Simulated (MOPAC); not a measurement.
**PM6-ORG (COSMO toluene) run of C3H5NS (SMILES NC1=CSC1)**

What is the energy difference between two shapes of C3H5NS at PM6-ORG (COSMO toluene)? 

The results are computed with MOPAC 23.2.5.

7 further runs of the same task are left out: 1 that didn't finish, 6 set aside as unsound or not needed.

### Step 1. The structure to begin with

The species is C3H5NS (10 atoms), meant as a singlet with charge 0. As SMILES, `NC1=CSC1`. The coordinates come from a GFN2-xTB relaxation. This is one conformer, not always the lowest.

Bond lengths: N1–C2 1.378 Å, C2–C3 1.338 Å, C3–S4 1.780 Å, C2–C5 1.500 Å, S4–C5 1.844 Å, N1–H6 1.009 Å, N1–H7 1.009 Å, C3–H8 1.070 Å, C5–H9 1.088 Å, C5–H10 1.087 Å. Some angles: N1–C2–C3 133.6°, N1–C2–C5 126.1°, C3–C2–C5 100.0°, C2–C3–S4 97.2°, C3–S4–C5 73.8°, C2–C5–S4 89.0°, C2–N1–H6 114.9°, C2–N1–H7 114.9°, C2–C3–H8 135.9°, S4–C3–H8 127.0°.

### Step 2. Energy and forces at PM6-ORG (COSMO toluene)

Input file job.mop:

```
CHARGE=0 GRADIENTS MULLIK 1SCF ITRY=80 EPS=2.37 PL MMOK PM6-ORG THREADS=1 AUX(PRECISION=6)


N     -1.536470     0.053450    -0.302260
C     -0.213040    -0.148020     0.023910
C      0.449120    -1.144980     0.622160
S      2.087990    -0.486800     0.402020
C      0.936870     0.733400    -0.364090
H     -2.193880    -0.497380     0.229550
H     -1.807990     1.020400    -0.401400
H      0.184620    -2.068460     1.092430
H      0.983470     1.701500     0.129900
H      1.109310     0.836890    -1.432230
```

On the command line:

```
$ mopac job.mop
```

job.out:

```text
MOPAC v23.2.5
PM6-ORG CALCULATION RESULTS
[...]
           Empirical Formula: C3 H5 N S  =    10 atoms
      MOLECULAR POINT GROUP   :   C1
[...]
     SCF FIELD WAS ACHIEVED
[...]
          FINAL HEAT OF FORMATION =         40.27761 KCAL/MOL =     168.52151 KJ/MOL
          VAN DER WAALS AREA      =        117.64 SQUARE ANGSTROMS
          DIELECTRIC ENERGY       =         -0.14481 EV
          COSMO AREA              =        117.64 SQUARE ANGSTROMS
          COSMO VOLUME            =        105.22 CUBIC ANGSTROMS
          GRADIENT NORM           =         89.37639          =       28.26330 PER ATOM
          IONIZATION POTENTIAL    =          7.948244 EV
          HOMO LUMO ENERGIES (EV) =         -7.948 -0.188
          NO. OF FILLED LEVELS    =         14
          MOLECULAR WEIGHT        =         87.1392         POINT GROUP:  C1
[...]
                             CARTESIAN COORDINATES
   1    N       -1.536470000     0.053450000    -0.302260000
   2    C       -0.213040000    -0.148020000     0.023910000
   3    C        0.449120000    -1.144980000     0.622160000
   4    S        2.087990000    -0.486800000     0.402020000
   5    C        0.936870000     0.733400000    -0.364090000
   6    H       -2.193880000    -0.497380000     0.229550000
   7    H       -1.807990000     1.020400000    -0.401400000
   8    H        0.184620000    -2.068460000     1.092430000
   9    H        0.983470000     1.701500000     0.129900000
  10    H        1.109310000     0.836890000    -1.432230000
           Empirical Formula: C3 H5 N S  =    10 atoms
[...]
              NET ATOMIC CHARGES AND DIPOLE CONTRIBUTIONS
  ATOM NO.   TYPE          CHARGE      No. of ELECS.   s-Pop       p-Pop       d-Pop
    1          N          -0.355424        5.3554     1.60293     3.75250
    2          C           0.076178        3.9238     1.03380     2.89002
    3          C          -0.171782        4.1718     1.04064     3.13114
    4          S          -0.168248        6.1682     1.93710     4.12943     0.10172
    5          C          -0.047392        4.0474     1.02269     3.02470
    6          H           0.201480        0.7985     0.79852
    7          H           0.201587        0.7984     0.79841
    8          H           0.098544        0.9015     0.90146
    9          H           0.080300        0.9197     0.91970
   10          H           0.084757        0.9152     0.91524
 DIPOLE           X         Y         Z       TOTAL
 POINT-CHG.    -2.682     1.550    -0.413     3.125
 HYBRID        -0.340     0.273     0.564     0.713
 SUM           -3.022     1.823     0.151     3.532
[...]
 * JOB ENDED NORMALLY *
[...]
```

Run time: 0.04 s. Hardware: 1 thread of Arm Neoverse N1, shared host.

### Step 3. The distorted shape at the same level

Input file c3h5ns.mop:

```
PM6-ORG PL MULLIK MMOK GRADIENTS ITRY=80 EPS=2.37 1SCF THREADS=1 AUX(PRECISION=6)
PM6-ORG gradient
NC1=CSC1
N     -1.527036     0.054571    -0.304730
C     -0.212638    -0.164511    -0.028054
C      0.448780    -1.152998     0.622640
S      2.075841    -0.463787     0.432730
C      0.928196     0.778381    -0.385902
H     -2.256984    -0.461927     0.223124
H     -1.854026     1.001872    -0.428658
H      0.173072    -2.066783     1.084681
H      1.000852     1.713368     0.148365
H      1.145404     0.865781    -1.438552
```

On the command line:

```
$ mopac c3h5ns.mop
```

c3h5ns.out:

```text
MOPAC v23.2.5
PM6-ORG CALCULATION RESULTS
[...]
           Empirical Formula: C3 H5 N S  =    10 atoms
      MOLECULAR POINT GROUP   :   C1
[...]
     SCF FIELD WAS ACHIEVED
[...]
          FINAL HEAT OF FORMATION =         42.80010 KCAL/MOL =     179.07560 KJ/MOL
          VAN DER WAALS AREA      =        118.18 SQUARE ANGSTROMS
          DIELECTRIC ENERGY       =         -0.15176 EV
          COSMO AREA              =        118.18 SQUARE ANGSTROMS
          COSMO VOLUME            =        105.53 CUBIC ANGSTROMS
          GRADIENT NORM           =        105.90166          =       33.48904 PER ATOM
          IONIZATION POTENTIAL    =          7.836851 EV
          HOMO LUMO ENERGIES (EV) =         -7.837 -0.167
          NO. OF FILLED LEVELS    =         14
          MOLECULAR WEIGHT        =         87.1392         POINT GROUP:  C1
[...]
                             CARTESIAN COORDINATES
   1    N       -1.527036000     0.054571000    -0.304730000
   2    C       -0.212638000    -0.164511000    -0.028054000
   3    C        0.448780000    -1.152998000     0.622640000
   4    S        2.075841000    -0.463787000     0.432730000
   5    C        0.928196000     0.778381000    -0.385902000
   6    H       -2.256984000    -0.461927000     0.223124000
   7    H       -1.854026000     1.001872000    -0.428658000
   8    H        0.173072000    -2.066783000     1.084681000
   9    H        1.000852000     1.713368000     0.148365000
  10    H        1.145404000     0.865781000    -1.438552000
           Empirical Formula: C3 H5 N S  =    10 atoms
[...]
              NET ATOMIC CHARGES AND DIPOLE CONTRIBUTIONS
  ATOM NO.   TYPE          CHARGE      No. of ELECS.   s-Pop       p-Pop       d-Pop
    1          N          -0.368192        5.3682     1.59091     3.77728
    2          C           0.107447        3.8926     1.03494     2.85761
    3          C          -0.186349        4.1863     1.03979     3.14656
    4          S          -0.188061        6.1881     1.93841     4.14787     0.10178
    5          C          -0.030263        4.0303     1.03050     2.99977
    6          H           0.204828        0.7952     0.79517
    7          H           0.200258        0.7997     0.79974
    8          H           0.098385        0.9016     0.90162
    9          H           0.080246        0.9198     0.91975
   10          H           0.081700        0.9183     0.91830
 DIPOLE           X         Y         Z       TOTAL
 POINT-CHG.    -2.908     1.689    -0.555     3.408
 HYBRID        -0.395     0.236     0.488     0.671
 SUM           -3.303     1.925    -0.068     3.824
[...]
 * JOB ENDED NORMALLY *
[...]
```

It took 0.04 s on 1 thread of Arm Neoverse N1, shared host.

### Step 4. Outcome

Level: PM6-ORG (COSMO toluene).

```
                                                  quantity          value
                                first shape: dipole moment         3.53 D
                                  first shape: HOMO energy       -7.95 eV
                                  first shape: LUMO energy       -0.19 eV
                                first shape: HOMO–LUMO gap        7.76 eV
    first shape: heat of formation at this unrelaxed shape  40.3 kcal/mol
                     first shape: largest force on an atom     1.892 eV/Å
                            distorted shape: dipole moment         3.82 D
                              distorted shape: HOMO energy       -7.84 eV
                              distorted shape: LUMO energy       -0.17 eV
                            distorted shape: HOMO–LUMO gap        7.67 eV
distorted shape: heat of formation at this unrelaxed shape  42.8 kcal/mol
                 distorted shape: largest force on an atom     2.862 eV/Å
                    energy change with the atoms displaced       0.109 eV
```

In words: With the atoms displaced the energy rises by 0.11 eV (10.6 kJ/mol). The first shape isn't relaxed at this level, so the change isn't measured from a minimum. The largest force (first shape) is 1.89 eV/Å: the shape isn't a stationary point for this species at this level. Mulliken charges (first shape) run from -0.53 on N1 to +0.26 on H7.
